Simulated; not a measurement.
Input:

```yaml
crystal:
  periodic: [false, false, false]
  atoms:
    - { symbol: O, position_ang: [-1.404231, -0.23179, -0.164917] }
    - { symbol: Si, position_ang: [0.172012, -0.341493, 0.295248] }
    - { symbol: O, position_ang: [1.340447, 0.606307, -0.194506] }
    - { symbol: H, position_ang: [-1.651359, 0.4705, -0.790452] }
    - { symbol: H, position_ang: [1.59313, -0.577124, 0.813228] }
basis:
  gaussian: { orbitals: def2-SVP }
hamiltonian:
  xc: b3lyp
phonons: {}
```

Command:

```bash
$ dft run input.yaml --threads 1 --pin off --max-ram 2048MiB --backend cpu --events-out ev --progress --plain --runs-dir out
```

Hardware: 1 thread of Arm Neoverse V2, with other jobs on the host.

Problem. Roughly how long does this run take, and how much memory?

Solution. 20 s, with a peak of 0.098 GiB, for 0 ionic steps.
